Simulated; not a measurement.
Two isomers of C4H8N2: A = `CC1(N)CC1=N`, B = `C=C(C)NC=N`.

Calculated with an electronic-structure code (gas phase, PBE0-D4/def2-TZVP geometries, no zero-point term in ΔE). CCSD(T)/CBS adds triple-zeta CCSD(T) − MP2 to the extrapolated MP2 energy (def2 sets, frozen cores). DFT in def2-TZVPP. B3LYP here is the variant with VWN-RPA as its local correlation; programs differ in this. Each species was taken in one conformer, which may not be the lowest.

A:

Z-matrix (Å, degrees):
```
C
C 1 1.502
H 1 1.093 2 109.9
H 1 1.094 2 110.7 3 119.4
H 1 1.091 2 111.2 3 -120.9
N 2 1.441 1 113.0 3 -58.1
C 2 1.537 1 117.8 3 83.0
C 2 1.475 1 119.8 3 150.2
H 6 1.013 2 110.9 1 176.7
H 6 1.014 2 110.3 1 -65.1
H 7 1.087 2 118.3 1 -143.0
H 7 1.086 2 117.0 1 -0.1
N 8 1.255 2 153.0 1 82.3
H 13 1.023 8 110.3 2 -8.1
```

B:

```xyz
14

C     1.665    0.812   -0.976
C     0.695    0.220   -0.272
C     0.981   -0.751    0.823
N    -0.636    0.519   -0.570
C    -1.803    0.068   -0.021
N    -1.902   -0.765    0.932
H     2.702    0.597   -0.765
H     1.450    1.518   -1.771
H     0.523   -1.720    0.621
H     2.060   -0.869    0.921
H     0.562   -0.413    1.771
H    -0.755    1.180   -1.318
H    -2.662    0.532   -0.521
H    -2.880   -0.926    1.146
```

**Question.** Which isomer does CCSD(T)/CBS put lower? Give the gap. (An estimate is asked.)

**Answer.** Computed: B, by 26.7 kcal/mol.

**Question.** Give E(B) − E(A) in kcal/mol with r2SCAN-D4, HF/def2-TZVPP, CCSD(T)/def2-TZVPP, PBE-D4, MP2/def2-TZVPP, CCSD/def2-TZVPP, B3LYP-D4. (Estimate.)

**Answer.** The calculation gave: r2SCAN-D4 -28.0, HF/def2-TZVPP -30.4, CCSD(T)/def2-TZVPP -26.2, PBE-D4 -26.8, MP2/def2-TZVPP -25.4, CCSD/def2-TZVPP -25.9, B3LYP-D4 -30.4. None reverses the order clearly.

Largest T1 diagnostic: 0.013.

In def2-TZVPP, CCSD(T) changes the Hartree–Fock value by +4.2 kcal/mol (the triples alone add −0.3 kcal/mol) and MP2 changes it by +5.1 kcal/mol. From PBE to PBE0 (25 % exact exchange), in def2-TZVPP and without D4, E(B) − E(A) moves by +1.1 kcal/mol.

Wall times of runs on species here (14 atoms): PBE-D4/def2-TZVPP single point (2 runs), 1.7 to 3.4 s each; PBE0-D4/def2-TZVPP single point (2 runs), 1.8 to 3.9 s each; r2SCAN-D4/def2-TZVPP single point (2 runs), 2.5 to 6 s each; B3LYP-D4/def2-TZVPP single point (2 runs), 2.9 to 6.5 s each; PBE0-D4/def2-TZVP relaxation (2 runs), 25 to 28 s each; CCSD(T)/def2-TZVPP single point (2 runs), 5 to 18 min each. They ran on 4 threads of AMD EPYC 9R45 or Arm Neoverse V1. The hosts were shared, so the times are rough. The program was a development build.
